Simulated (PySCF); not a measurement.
# C₅H₉N: a tour of settings, part 2 of 2

PySCF 2.14.0. Atoms count from 0. The steps go on from the part before.

## (5) Spin-spin couplings: PBE0/Sadlej pVTZ

The job: settings as JSON, then the geometry in Å.

```
{"job": {"kind": "j", "xc": "PBE0", "basis": "Sadlej pVTZ", "grid": 4, "scf": {"aux": "def2-universal-jkfit"}}, "charge": 0, "multiplicity": 1}
C      1.844614     0.712538     0.463758
C      1.387520    -0.496264     0.178458
C      0.324131    -0.829505    -0.790207
N     -0.359570     0.154312    -1.605910
C     -1.110300    -0.480436    -0.550129
C     -1.553632     0.279658     0.673268
H      2.625407     0.862496     1.189162
H      1.479342     1.606088    -0.018122
H      1.807653    -1.360664     0.676664
H      0.500841    -1.764610    -1.315166
H     -0.094684     1.110642    -1.391095
H     -1.846434    -1.189109    -0.920231
H     -2.389993     0.931782     0.424194
H     -1.877236    -0.414887     1.446223
H     -0.742073     0.885949     1.071114
```

Method: PBE0/Sadlej pVTZ indirect spin-spin coupling, non-relativistic, gas phase.

The program printed:

```text
final grid: 312288 points
cycle   1  E = -250.3429960368  dE =  8.129e-01  |g| = 3.774e-01  |ddm| = 3.554e+01
cycle   2  E = -250.3429686210  dE =  2.742e-05  |g| = 3.953e-01  |ddm| = 5.332e+00
cycle   3  E = -250.3811677632  dE = -3.820e-02  |g| = 6.179e-02  |ddm| = 3.119e+00
cycle   4  E = -250.3817476936  dE = -5.799e-04  |g| = 3.333e-02  |ddm| = 4.499e-01
cycle   5  E = -250.3820015139  dE = -2.538e-04  |g| = 7.405e-03  |ddm| = 1.815e-01
cycle   6  E = -250.3820136308  dE = -1.212e-05  |g| = 2.281e-03  |ddm| = 4.494e-02
cycle   7  E = -250.3820148523  dE = -1.222e-06  |g| = 6.741e-04  |ddm| = 1.430e-02
cycle   8  E = -250.3820149741  dE = -1.218e-07  |g| = 9.215e-05  |ddm| = 3.776e-03
cycle   9  E = -250.3820149766  dE = -2.507e-09  |g| = 1.171e-05  |ddm| = 8.119e-04
cycle  10  E = -250.3820149767  dE = -3.405e-11  |g| = 6.555e-06  |ddm| = 1.749e-04
converged SCF energy = -250.3820149767

Indirect spin-spin couplings (Hz)
  i      j    bonds     total        FC       PSO       DSO        SD
  0 C    1 C    1     73.140    82.179    -9.201     0.163         -
  0 C    2 C    2     -2.308    -1.968    -0.315    -0.025         -
  0 C    3 N    3      0.338     0.117     0.115     0.004     0.103
  0 C    4 C    3      1.875     1.842     0.065    -0.032         -
  0 C    6 H    1    147.382   146.631     0.106     0.645         -
  0 C    7 H    1    140.309   139.431     0.144     0.734         -
  0 C    8 H    2     -0.716     1.049    -1.251    -0.513         -
  0 C    9 H    3      5.035     5.282     0.226    -0.473         -
  0 C   10 H    4     -0.656    -0.654    -0.318     0.316         -
  0 C   11 H    4      1.329     1.443     0.287    -0.401         -
  0 C   14 H    5      0.787     0.624    -0.261     0.424         -
  1 C    2 C    1     50.983    52.591    -1.882     0.274         -
  1 C    3 N    2      0.972     0.880     0.146     0.011    -0.065
  1 C    4 C    2     -2.222    -2.122    -0.105     0.005         -
  1 C    5 C    3      1.396     1.467    -0.094     0.023         -
  1 C    6 H    2     -1.472     0.387    -1.357    -0.502         -
  1 C    7 H    2     -3.553    -1.596    -1.493    -0.464         -
  1 C    8 H    1    139.883   139.173    -0.196     0.907         -
  1 C    9 H    2      1.110     1.469    -0.236    -0.123         -
  1 C   10 H    3      6.071     6.302    -0.292     0.060         -
  1 C   11 H    3      0.437     0.587     0.243    -0.392         -
  1 C   12 H    4     -0.204    -0.131     0.206    -0.280         -
  2 C    3 N    1      9.513     9.289     0.248    -0.093     0.069
  2 C    4 C    1     18.322    18.565    -0.505     0.262         -
  2 C    5 C    2     -0.798    -0.753    -0.034    -0.011         -
  2 C    6 H    3     11.281    11.533     0.176    -0.428         -
  2 C    7 H    3      7.233     7.295    -0.077     0.015         -
  2 C    8 H    2      6.444     6.759    -0.241    -0.074         -
  2 C    9 H    1    154.340   153.119     0.056     1.165         -
  2 C   10 H    2     -3.845    -4.005     0.499    -0.339         -
  2 C   11 H    2     -2.088    -2.103     0.215    -0.200         -
  2 C   12 H    3      7.279     7.465     0.235    -0.420         -
  2 C   13 H    3      0.369     0.428     0.104    -0.162         -
  2 C   14 H    3      2.818     2.748    -0.031     0.101         -
  3 N    4 C    1      9.337     8.790     0.515    -0.090     0.122
  3 N    5 C    2      1.428     1.230     0.187     0.014    -0.004
  3 N    6 H    4     -0.161    -0.224    -0.066     0.140    -0.011
  3 N    7 H    4     -0.246    -0.218     0.046    -0.085     0.010
  3 N    8 H    3     -0.505    -0.659    -0.031     0.201    -0.017
  3 N    9 H    2     -6.545    -6.442    -0.297     0.093     0.101
  3 N   10 H    1    -52.832   -50.297    -2.058    -0.398    -0.079
  3 N   11 H    2     -6.595    -6.522    -0.243     0.097     0.073
  3 N   12 H    3     -0.258    -0.268    -0.032     0.054    -0.012
  3 N   13 H    3     -1.250    -1.398    -0.037     0.201    -0.016
  3 N   14 H    3     -0.564    -0.622    -0.015     0.021     0.052
  4 C    5 C    1     39.680    40.303    -0.855     0.232         -
  4 C    6 H    4     -2.041    -1.951     0.224    -0.313         -
  4 C    7 H    4     -1.759    -1.756     0.037    -0.041         -
  4 C    8 H    3      0.895     1.001     0.137    -0.244         -
  4 C    9 H    2     -3.383    -3.413     0.229    -0.199         -
  4 C   10 H    2     -3.733    -3.680     0.307    -0.360         -
  4 C   11 H    1    154.774   153.739    -0.097     1.131         -
  4 C   12 H    2     -4.820    -4.739    -0.029    -0.051         -
  4 C   13 H    2     -3.829    -3.763    -0.025    -0.040         -
  4 C   14 H    2     -7.258    -7.297     0.075    -0.037         -
  5 C    7 H    5      0.265     0.242    -0.060     0.083         -
  5 C    8 H    4     -0.236    -0.166     0.087    -0.157         -
  5 C    9 H    3      0.355     0.512     0.282    -0.439         -
  5 C   10 H    3      6.014     5.968    -0.039     0.085         -
  5 C   11 H    2      4.862     5.030     0.059    -0.227         -
  5 C   12 H    1    114.142   112.542     0.903     0.697         -
  5 C   13 H    1    112.142   110.546     0.898     0.698         -
  5 C   14 H    1    114.714   113.235     0.697     0.782         -
  6 H    7 H    2     -2.754    -2.061     2.560    -3.254         -
  6 H    8 H    3      9.527     9.910     0.239    -0.622         -
  6 H    9 H    4     -1.686    -1.189     1.185    -1.683         -
  6 H   10 H    5     -0.215     0.059     0.579    -0.854         -
  6 H   12 H    6     -0.370    -0.098     0.736    -1.008         -
  6 H   13 H    6     -0.273    -0.079     0.514    -0.708         -
  7 H    8 H    3     14.274    15.732     1.758    -3.216         -
  7 H    9 H    4     -2.251    -1.761     1.159    -1.650         -
  7 H   10 H    5      0.816    -0.164    -2.654     3.635         -
  7 H   13 H    6     -0.240    -0.039     0.605    -0.806         -
  7 H   14 H    6      0.456    -0.040    -1.409     1.905         -
  8 H    9 H    3      3.916     3.836     0.062     0.017         -
  8 H   10 H    4     -1.235    -0.589     1.217    -1.863         -
  8 H   11 H    4     -0.418    -0.074     0.867    -1.211         -
  8 H   12 H    5     -0.423    -0.036     1.019    -1.406         -
  9 H   10 H    3      5.869     6.740     2.480    -3.350         -
  9 H   11 H    3      3.954     3.885     0.012     0.057         -
  9 H   12 H    4     -0.318     0.189     1.361    -1.868         -
  9 H   14 H    4     -0.790    -0.301     1.250    -1.739         -
 10 H   11 H    3      5.750     6.680     2.432    -3.362         -
 10 H   12 H    4     -0.357    -0.426    -0.152     0.221         -
 10 H   13 H    4     -1.456    -0.959     1.230    -1.726         -
 11 H   12 H    3      1.792     1.974     0.524    -0.707         -
 11 H   13 H    3      2.167     2.221     0.299    -0.353         -
 11 H   14 H    3      9.465    10.315     1.915    -2.764         -
 12 H   13 H    2    -13.791   -13.322     2.113    -2.582         -
 12 H   14 H    2    -13.392   -12.929     1.926    -2.389         -
 13 H   14 H    2    -14.552   -14.083     1.873    -2.341         -
```

Wall time 57 s (1 thread of AMD EPYC 7B13, shared host); peak memory 0.9 GiB.

The basis is not made for couplings: without tight functions at the nuclei these values are rough.

In short: J(C4,H11) 154.8 Hz, J(C2,H9) 154.3 Hz, J(C0,H6) 147.4 Hz (means over like pairs).

## (6) J couplings: revPBE/6-311+G(2d,p) in water

Same as in step 5 but for these lines:

```diff
@@ -1,2 +1,2 @@
-{"job": {"kind": "j", "xc": "PBE0", "basis": "Sadlej pVTZ", "grid": 4, "scf": {"aux": "def2-universal-jkfit"}}, "charge": 0, "multiplicity": 1}
+{"job": {"kind": "j", "xc": "revPBE", "basis": "6-311+G(2d,p)", "solvent": "water", "scf": {"conv": 1e-08}}, "charge": 0, "multiplicity": 1}
 C      1.844614     0.712538     0.463758
```

Method: revPBE/6-311+G(2d,p) indirect spin-spin coupling, non-relativistic, IEF-PCM water.

The program printed:

```text
final grid: 115384 points
cycle   1  E = -250.5635851753  dE =  5.831e-01  |g| = 5.306e-01  |ddm| = 3.633e+00
cycle   2  E = -250.4897346388  dE =  7.385e-02  |g| = 7.545e-01  |ddm| = 2.192e+00
cycle   3  E = -250.6394928397  dE = -1.498e-01  |g| = 8.581e-02  |ddm| = 1.578e+00
cycle   4  E = -250.6405171293  dE = -1.024e-03  |g| = 5.069e-02  |ddm| = 1.875e-01
cycle   5  E = -250.6410570795  dE = -5.400e-04  |g| = 1.140e-02  |ddm| = 5.523e-02
cycle   6  E = -250.6410823658  dE = -2.529e-05  |g| = 4.013e-03  |ddm| = 2.425e-02
cycle   7  E = -250.6410863424  dE = -3.977e-06  |g| = 1.093e-03  |ddm| = 4.920e-03
cycle   8  E = -250.6410866494  dE = -3.070e-07  |g| = 2.376e-04  |ddm| = 1.298e-03
cycle   9  E = -250.6410866601  dE = -1.072e-08  |g| = 1.067e-04  |ddm| = 4.245e-04
cycle  10  E = -250.6410866627  dE = -2.568e-09  |g| = 1.597e-05  |ddm| = 1.304e-04
converged SCF energy = -250.6410866627

Indirect spin-spin couplings (Hz)
  i      j    bonds     total        FC       PSO       DSO        SD
  0 C    1 C    1     68.319    76.564    -8.408     0.162         -
  0 C    2 C    2     -1.343    -1.008    -0.310    -0.025         -
  0 C    3 N    3      0.172    -0.020     0.105     0.004     0.083
  0 C    4 C    3      1.123     1.083     0.072    -0.032         -
  0 C    5 C    4      0.160     0.170    -0.018     0.008         -
  0 C    6 H    1    138.992   137.839     0.530     0.623         -
  0 C    7 H    1    134.480   133.287     0.492     0.702         -
  0 C    8 H    2      0.215     1.788    -1.057    -0.516         -
  0 C    9 H    3      4.569     4.704     0.339    -0.474         -
  0 C   10 H    4     -0.483    -0.441    -0.360     0.318         -
  0 C   11 H    4      1.422     1.475     0.348    -0.401         -
  0 C   14 H    5      0.914     0.832    -0.344     0.425         -
  1 C    2 C    1     45.039    46.758    -1.991     0.272         -
  1 C    3 N    2      1.116     0.991     0.159     0.011    -0.045
  1 C    4 C    2     -1.436    -1.328    -0.112     0.004         -
  1 C    5 C    3      1.216     1.311    -0.118     0.023         -
  1 C    6 H    2      0.703     2.375    -1.171    -0.501         -
  1 C    7 H    2     -1.825    -0.071    -1.287    -0.467         -
  1 C    8 H    1    136.115   135.011     0.218     0.885         -
  1 C    9 H    2      1.545     1.863    -0.190    -0.128         -
  1 C   10 H    3      5.803     6.065    -0.323     0.061         -
  1 C   11 H    3      0.478     0.565     0.307    -0.394         -
  2 C    3 N    1      9.902     9.734     0.280    -0.091    -0.021
  2 C    4 C    1     14.823    15.283    -0.720     0.259         -
  2 C    5 C    2     -0.582    -0.543    -0.027    -0.012         -
  2 C    6 H    3     11.147    11.314     0.263    -0.429         -
  2 C    7 H    3      6.870     6.930    -0.074     0.014         -
  2 C    8 H    2      7.361     7.661    -0.225    -0.074         -
  2 C    9 H    1    149.162   147.741     0.263     1.158         -
  2 C   10 H    2     -2.811    -3.065     0.596    -0.342         -
  2 C   11 H    2     -1.591    -1.617     0.229    -0.202         -
  2 C   12 H    3      7.313     7.428     0.306    -0.421         -
  2 C   13 H    3      0.355     0.404     0.113    -0.162         -
  2 C   14 H    3      2.821     2.770    -0.049     0.100         -
  3 N    4 C    1      9.930     9.414     0.562    -0.088     0.042
  3 N    5 C    2      1.496     1.303     0.188     0.015    -0.010
  3 N    6 H    4     -0.227    -0.260    -0.099     0.141    -0.008
  3 N    7 H    4     -0.254    -0.217     0.033    -0.085     0.015
  3 N    8 H    3     -0.546    -0.660    -0.068     0.202    -0.020
  3 N    9 H    2     -6.029    -5.908    -0.305     0.095     0.090
  3 N   10 H    1    -56.667   -54.096    -2.022    -0.388    -0.160
  3 N   11 H    2     -6.168    -6.082    -0.248     0.100     0.062
  3 N   12 H    3     -0.328    -0.325    -0.045     0.054    -0.012
  3 N   13 H    3     -1.594    -1.705    -0.077     0.202    -0.014
  3 N   14 H    3     -0.700    -0.734    -0.038     0.022     0.049
  4 C    5 C    1     35.442    36.092    -0.880     0.230         -
  4 C    6 H    4     -1.434    -1.393     0.274    -0.314         -
  4 C    7 H    4     -1.229    -1.238     0.050    -0.041         -
  4 C    8 H    3      0.473     0.546     0.172    -0.245         -
  4 C    9 H    2     -2.574    -2.617     0.243    -0.201         -
  4 C   10 H    2     -2.849    -2.890     0.402    -0.362         -
  4 C   11 H    1    151.222   149.953     0.147     1.122         -
  4 C   12 H    2     -4.013    -3.925    -0.036    -0.052         -
  4 C   13 H    2     -2.910    -2.836    -0.035    -0.040         -
  4 C   14 H    2     -6.473    -6.534     0.101    -0.040         -
  5 C    7 H    5      0.170     0.158    -0.071     0.084         -
  5 C    8 H    4     -0.172    -0.122     0.108    -0.158         -
  5 C    9 H    3      0.408     0.497     0.351    -0.440         -
  5 C   10 H    3      6.027     6.017    -0.076     0.086         -
  5 C   11 H    2      4.867     4.996     0.102    -0.230         -
  5 C   12 H    1    112.527   110.616     1.225     0.686         -
  5 C   13 H    1    110.434   108.534     1.214     0.686         -
  5 C   14 H    1    111.136   109.348     1.016     0.772         -
  6 H    7 H    2     -1.362    -1.191     3.114    -3.285         -
  6 H    8 H    3     10.049    10.420     0.251    -0.623         -
  6 H    9 H    4     -1.159    -0.909     1.436    -1.686         -
  6 H   12 H    6     -0.250    -0.104     0.863    -1.009         -
  6 H   13 H    6     -0.161    -0.053     0.601    -0.709         -
  7 H    8 H    3     14.416    15.285     2.364    -3.232         -
  7 H    9 H    4     -1.731    -1.470     1.392    -1.653         -
  7 H   10 H    5      0.334    -0.177    -3.142     3.652         -
  7 H   13 H    6     -0.152    -0.040     0.693    -0.806         -
  7 H   14 H    6      0.311     0.062    -1.660     1.910         -
  8 H    9 H    3      3.694     3.693    -0.017     0.019         -
  8 H   10 H    4     -0.814    -0.449     1.500    -1.866         -
  8 H   11 H    4     -0.271    -0.089     1.031    -1.213         -
  8 H   12 H    5     -0.257    -0.057     1.208    -1.408         -
  9 H   10 H    3      7.357     7.686     3.029    -3.359         -
  9 H   11 H    3      5.112     5.102    -0.047     0.057         -
  9 H   14 H    4     -0.514    -0.264     1.492    -1.741         -
 10 H   11 H    3      7.268     7.651     2.986    -3.370         -
 10 H   12 H    4     -0.417    -0.419    -0.225     0.227         -
 10 H   13 H    4     -1.109    -0.838     1.453    -1.724         -
 10 H   14 H    4     -0.160    -0.341    -1.381     1.562         -
 11 H   12 H    3      1.829     1.952     0.585    -0.709         -
 11 H   13 H    3      2.403     2.460     0.294    -0.351         -
 11 H   14 H    3      9.458     9.883     2.346    -2.771         -
 12 H   13 H    2    -13.229   -13.083     2.451    -2.597         -
 12 H   14 H    2    -12.259   -12.129     2.265    -2.395         -
 13 H   14 H    2    -13.064   -12.928     2.218    -2.355         -
```

Run time: 19 s. Hardware: 1 thread of AMD EPYC 7B13, shared host; peak memory 0.86 GiB.

The basis is not made for couplings: without tight functions at the nuclei these values are rough.

This run: J(C4,H11) 151.2 Hz, J(C2,H9) 149.2 Hz, J(C0,H6) 139.0 Hz (means over like pairs).

## (7) Run by run: spin-spin couplings

Couplings (Hz), each a mean over the pairs like the one named, with basis size and wall time:

```
                          run  C4–H11  C2–H9  C0–H6  C1–H8  C0–H7  C5–H12  C0–C1  functions  time
                PBE0/6-311G**   156.3  155.3  146.8  139.5  138.7   116.3   78.8        162  19 s
             PBE0/Sadlej pVTZ   154.8  154.3  147.4  139.9  140.3   113.7   73.1        225  57 s
revPBE/6-311+G(2d,p) in water   151.2  149.2  139.0  136.1  134.5   111.4   68.3        216  19 s
```

## (8) Summary of results

What follows sums up all 2 parts.

```
                                                             quantity                                            value
                        largest coupling of the table (PBE0/6-311G**)                         ¹J(C,H) C4–H11, 156.3 Hz
                                ¹³C shifts against TMS (KT2/pcSseg-0)               135.1, 112.2, 39.2, 38.0, 16.3 ppm
¹H shifts against TMS (KT2/pcSseg-0, means over atoms taken as alike)    6.06, 5.36, 4.54, 2.63, 2.30, 0.94, -0.37 ppm
                                ¹⁵N shifts against NH3 (KT2/pcSseg-0)                                         41.6 ppm
                             range of J(C4,H11), mean over like pairs                                151.2 to 156.3 Hz
                                        property runs in this session  5, of which 0 failed and 1 gave unsound results
```

Single values in the summary come from the first sound run of each kind (KT2/pcSseg-0; PBE0/6-311G**), which need not be the best level. In the run at PBE0/6-311G**, the largest coupling of the table is C4–H11, 156.3 Hz, of which the Fermi-contact term gives 155.0 Hz. Couplings across rotatable bonds belong to this one conformer; where others are populated, the observed values are averages. The coupling C4–H11, as a mean over pairs of its kind, runs from 151.2 Hz (revPBE/6-311+G(2d,p) in water) to 156.3 Hz (PBE0/6-311G**). Couplings from bases without tight functions are rough.
